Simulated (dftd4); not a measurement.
F2, charge -1, doublet, at the geometry of the source list (a state made from the parent by changing its charge; the spin is typed, not shown lowest); D4 for r2scan in dftd4.

Here is a job for dftd4.
```
$ dftd4 mol.xyz --func r2scan --charge -1 --json dftd4.json --noedisp

# file mol.xyz
2

F      0.70100000     0.00000000     0.00000000
F     -0.70100000     0.00000000     0.00000000
```

The log (banner, timings and long lists left out):

```
                    ____  _____ _____     ____  _  _
      -------------|  _ \|  ___|_   _|---|  _ \| || |------------
     |             | | | | |_    | | ___ | | | | || |_           |
     |             | |_| |  _|   | ||___|| |_| |__   _|          |
     |             |____/|_|     |_|     |____/   |_|            |
     |             ===================================           |
     |            E. Caldeweyher, S. Ehlert & S. Grimme          |
     |          Mulliken Center for Theoretical Chemistry        |
     |                    University of Bonn                     |
      -----------------------------------------------------------

Rational (Becke-Johnson) damping: r2scan-D4-ATM
---------------------
  s6         1.0000
  s8         0.6019
  s9         1.0000
  a1         0.5156
  a2         5.7734
 alp        16.0000
--------------------

Dispersion energy:      -7.0889574733350E-05 Eh

[Info] JSON dump of results written to 'dftd4.json'
```
